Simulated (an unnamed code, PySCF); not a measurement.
Molecule: C4H9 (charge 0, doublet). SMILES: CCC[CH2]
Structure (B3LYP-D3(BJ)/def2-TZVP (unnamed code) minimum search):
```
C
H 1 1.0934
H 1 1.0935 2 106.35
C 1 1.5257 2 110.00 3 119.08
H 4 1.0916 1 111.33 2 -58.43
H 4 1.0927 5 107.78 1 -122.07
H 4 1.0927 5 107.78 6 -115.86
C 1 1.5454 2 108.93 3 -117.24
H 8 1.0951 1 108.07 2 -64.67
H 8 1.0955 9 106.71 1 115.86
C 8 1.4842 9 110.16 10 119.54
H 11 1.0817 8 121.01 9 34.19
H 11 1.0819 12 117.52 8 -171.09
```
Charge 0, spin multiplicity 2.

Wanted: atomisation energy, in kcal/mol. Conventions: open shells spin-unrestricted; non-relativistic; no spin-orbit coupling; no dispersion term unless named; atomisation electronic, to ground-state atoms. First-principles rows: single points at B3LYP-D3(BJ) geometries (unnamed code).

```json
[
 {"species": "[CH2]CCC", "coefficient": "-1", "E at BP86/def2-SVP (PySCF), Eh": "-157.65535", "E at B3LYP/def2-TZVPD (unnamed code), Eh": "-157.84904"},
 {"species": "C atom", "coefficient": "+4", "E at BP86/def2-SVP (PySCF), Eh": "-37.80175", "E at B3LYP/def2-TZVPD (unnamed code), Eh": "-37.85953"},
 {"species": "H atom", "coefficient": "+9", "E at BP86/def2-SVP (PySCF), Eh": "-0.49913", "E at B3LYP/def2-TZVPD (unnamed code), Eh": "-0.50215"}
]
```

 1 Eh = 627.5095 kcal/mol.

Q: Compute it at each level from the table.

A: 
- BP86/def2-SVP: the sum of coefficient times E is 1.95618 Eh, or 1227.52 kcal/mol. Result: 1227.5 kcal/mol.
- B3LYP/def2-TZVPD: the sum of coefficient times E is 1.89157 Eh, or 1186.98 kcal/mol. Result: 1187.0 kcal/mol.
